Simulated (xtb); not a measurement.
C$_{3}$H$_{7}$ (SMILES [CH2-]CC), charge -1, singlet, at a GFN2-xTB geometry. Base run: GFN2-xTB run with xtb 6.7.1.

xtb was given this input:
```
$ xtb mol.xyz --gfn 2 --chrg -1 --uhf 0 --json

# file mol.xyz
10

C      0.00186015     0.10449024     0.56640373
C     -0.00172720     1.41771511    -0.19203030
C      0.00006446    -1.22825686    -0.25191409
H     -0.88084995     0.06118922     1.22991746
H      0.88915671     0.06252487     1.22385812
H      0.00293214    -2.12288703     0.38856881
H      0.88547984     1.38891864    -0.89834554
H     -0.89370483     1.38757606    -0.89225478
H     -0.88482823    -1.27117245    -0.89022816
H      0.88062988    -1.26984023    -0.89627193
```

Variants of this job, named by their change:

```csv
change,ΔE vs base (eV),SCF cycles
base,0.00,10
charge = -1; multiplicity = 3,10.05,10
charge = 0; multiplicity = 4,18.29,12
charge = -1; multiplicity = 5,24.39,12
charge = 0; multiplicity = 2,4.96,9
charge = -2; multiplicity = 2,11.27,12
charge = 1; multiplicity = 1,18.30,14
```

All states are at the same geometry, so the differences are vertical. In GFN-xTB differences between charges lack an empirical shift and aren't ionisation energies, and spin states lack spin polarisation.
